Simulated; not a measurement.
Input file:

```yaml
crystal:
  periodic: [false, false, false]
  atoms:
    - {symbol: Ge, position_ang: [0.000000, -0.000873, 1.169925]}
    - {symbol: Ge, position_ang: [0.000000, -0.048396, -1.234676]}
    - {symbol: H, position_ang: [0.000000, 3.273589, 3.804902]}
    - {symbol: H, position_ang: [0.000000, -1.269299, 2.057301]}
    - {symbol: H, position_ang: [0.000000, 1.546466, -1.195775]}
basis:
  gaussian: {orbitals: cc-pVDZ}
correlation: {method: sc_nevpt2, electrons: outside_noble_gas, active_space: {window: {electrons: 3, orbitals: 3}}}
scf: {lower_state_search: full}
magnetization: {spin_polarized: true, initial_magnetization: 1}
```

```sh
$ dft run in.yaml --threads 1 --pin off --events-out ev --progress --plain --max-ram 2393MiB
```

Q: How does this run end?

A: Refused. The input was made wrong on purpose (active space on unrestricted orbitals), so the run isn't a sound calculation of what was asked.
```
Error: invalid value for `correlation.active_space`: it starts from restricted Hartree–Fock orbitals; set hamiltonian.xc: hf without magnetization.spin_polarized
```

Cost: the calculation behind this (5 atoms in its input) lasted 0.03 s of wall time on one thread of AMD EPYC 9R14. The host was shared, so the time is rough. The program was a development build.
